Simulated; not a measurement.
# 1T (CdI2-type) ZrS2

Computed with PBE0-D3(BJ) (PAW).

Cell: relaxed with PBE-D3(BJ): a = b = 3.6345 Å, c = 5.7203 Å, α = β = 90.00°, γ = 120.00°.

```
Property                         Value
-------------------------  -----------
interlayer binding energy  29.4 meV/Å²
```

Computed values are for the static lattice.

The program is a code for electronic structure.
